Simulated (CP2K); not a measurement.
**SiO (SMILES O=[Si]) at GFN2-xTB**

What is the vertical ionisation energy of SiO at GFN2-xTB? 

The calculation is run with CP2K 2026.2.

3 further runs of the same task are left out: 2 that didn't finish, 1 set aside as unsound or not needed.

**1. The system as given**

The species is SiO (2 atoms), meant as a singlet with charge 0. SMILES: `O=[Si]`. Geometry: relaxed at PBE0-D4/def2-TZVP.

Bond lengths: O1–Si2 1.509 Å.

**2. The energy at GFN2-xTB**

calc.inp

```
&GLOBAL
 PROJECT calc
 RUN_TYPE ENERGY
 PRINT_LEVEL MEDIUM
&END GLOBAL

&FORCE_EVAL
 METHOD QS
 &DFT
  &QS
   METHOD XTB
   EPS_DEFAULT 1.0E-10
   &XTB
    GFN_TYPE TBLITE
    &TBLITE
     METHOD GFN2
    &END TBLITE
    CHECK_ATOMIC_CHARGES F
   &END XTB
  &END QS
  &POISSON
   PERIODIC NONE
   POISSON_SOLVER ANALYTIC
  &END POISSON
  &SCF
   SCF_GUESS ATOMIC
   EPS_SCF 1.0E-07
   MAX_SCF 150
   ADDED_MOS 2
   &DIAGONALIZATION
    ALGORITHM STANDARD
   &END DIAGONALIZATION
   &MIXING
    METHOD DIRECT_P_MIXING
    ALPHA 0.4
   &END MIXING
   &SMEAR ON
    METHOD FERMI_DIRAC
    ELECTRONIC_TEMPERATURE [K] 300
   &END SMEAR
  &END SCF
  &PRINT
   &MOMENTS
    PERIODIC F
    REFERENCE COM
    MAX_MOMENT 1
   &END MOMENTS
   &MO ON
    ENERGIES T
    OCCUPATION_NUMBERS T
    NDIGITS 6
    &EACH
     QS_SCF 0
    &END EACH
    ADD_LAST NUMERIC
   &END MO
   &HIRSHFELD OFF
   &END HIRSHFELD
  &END PRINT
 &END DFT
 &SUBSYS
  &CELL
   ABC 17.3 16.5 16.6
   PERIODIC NONE
  &END CELL
  &COORD
   O      8.009300     8.481500     7.976000
   Si     9.290700     8.018500     8.624000
  &END COORD
 &END SUBSYS
&END FORCE_EVAL
```

The run is started by

```sh
$ OMP_NUM_THREADS=1 cp2k.psmp -i calc.inp > calc.out 2>&1
```

What it wrote, shortened:

```text
CP2K| version string:                                       CP2K version 2026.2
[...]
 GLOBAL| Method name                                                        CP2K
[...]
 GLOBAL| Run type                                                         ENERGY
[...]
                             - Atoms:                                          2
[...]
                             - Spherical basis functions:                     13
[...]
 Number of electrons:                                                         10
[...]
  *** SCF run converged in    20 steps ***
[...]
  Fermi energy:                                                -0.26471125341609
[...]
 TB_DIPOLE| Moment [Debye]          2.47420121      -0.89398717       1.25119587
 TB_DIPOLE| Derivative [a.u.]       0.00000000       0.00000000       0.00000000
[...]
 ENERGY| Total FORCE_EVAL ( QS ) energy [hartree]             -5.812732598525794
[...]
```

It took 0.42 s on 1 thread of Arm Neoverse N1, shared host; peak memory 0.14 GiB.

**3. The doublet cation**

gas.inp

```
&GLOBAL
  PROJECT_NAME gas
  RUN_TYPE ENERGY
  PRINT_LEVEL MEDIUM
&END GLOBAL

&FORCE_EVAL
  METHOD Quickstep
  &DFT
    CHARGE 1
    MULTIPLICITY 2
    SPIN_POLARIZED T
    &QS
      METHOD XTB
      EPS_DEFAULT 1.0E-10
      &XTB
        GFN_TYPE TBLITE
        &TBLITE
          METHOD GFN2
        &END TBLITE
        CHECK_ATOMIC_CHARGES F
      &END XTB
    &END QS
    &POISSON
      PERIODIC NONE
      POISSON_SOLVER ANALYTIC
    &END POISSON
    &SCF
      SCF_GUESS ATOMIC
      EPS_SCF 1.0E-07
      MAX_SCF 150
      ADDED_MOS 2
      &DIAGONALIZATION
        ALGORITHM STANDARD
      &END DIAGONALIZATION
      &MIXING
        METHOD DIRECT_P_MIXING
        ALPHA 0.4
      &END MIXING
      &SMEAR ON
        METHOD FERMI_DIRAC
        ELECTRONIC_TEMPERATURE [K] 300
        FIXED_MAGNETIC_MOMENT 1.0
      &END SMEAR
    &END SCF
    &PRINT
      &MOMENTS
        PERIODIC F
        REFERENCE COM
        MAX_MOMENT 1
      &END MOMENTS
      &MO ON
        ENERGIES T
        OCCUPATION_NUMBERS T
        NDIGITS 6
        &EACH
          QS_SCF 0
        &END EACH
        ADD_LAST NUMERIC
      &END MO
      &HIRSHFELD OFF
      &END HIRSHFELD
    &END PRINT
  &END DFT
  &SUBSYS
    &CELL
      ABC 17.3 16.5 16.6
      PERIODIC NONE
    &END CELL
    &COORD
      O      8.009300     8.481500     7.976000
      Si     9.290700     8.018500     8.624000
    &END COORD
  &END SUBSYS
&END FORCE_EVAL
```

The run is started by

```sh
$ OMP_NUM_THREADS=1 cp2k.psmp -i gas.inp -o gas.out
```

What it wrote, shortened:

```text
CP2K| version string:                                       CP2K version 2026.2
[...]
 GLOBAL| Method name                                                        CP2K
[...]
 GLOBAL| Run type                                                         ENERGY
[...]
                             - Atoms:                                          2
[...]
                             - Spherical basis functions:                     13
[...]
 Number of electrons:                                                          5
[...]
  *** SCF run converged in    28 steps ***
[...]
  Fermi energy:                                                -0.73130909117775
[...]
 TB_DIPOLE| Moment [Debye]          1.59378810      -0.57587318       0.80597369
 TB_DIPOLE| Derivative [a.u.]       0.00000000       0.00000000       0.00000000
[...]
 ENERGY| Total FORCE_EVAL ( QS ) energy [hartree]             -5.239209195294409
[...]
```

It took 0.44 s on 1 thread of Arm Neoverse N1, shared host; peak memory 0.14 GiB.

**4. What came out**

At GFN2-xTB:

| quantity | value |
| --- | --- |
| singlet SiO: total energy | -5.81273 Eh |
| singlet SiO: dipole moment (from atomic charges alone) | 2.91 D |
| singlet SiO: HOMO energy | -10.34 eV |
| singlet SiO: LUMO energy | -6.27 eV |
| singlet SiO: HOMO–LUMO gap | 4.07 eV |
| singlet SiO: dispersion energy | -1.36 kJ/mol |
| doublet cation: total energy | -5.23921 Eh |
| doublet cation: HOMO energy (highest over α and β) | -21.44 eV |
| doublet cation: LUMO energy (lowest over α and β) | -20.91 eV |
| doublet cation: dispersion energy | -1.02 kJ/mol |
| vertical ionisation energy (to the doublet cation) | 15.606 eV |

In words: Removing an electron at fixed nuclei costs 15.61 eV (1506 kJ/mol). xTB total energies overstate such differences by several eV unless an empirical shift is taken off; none is applied here. The dipole (singlet SiO) comes from point charges on the atoms alone, without atomic dipoles, so it is partial.
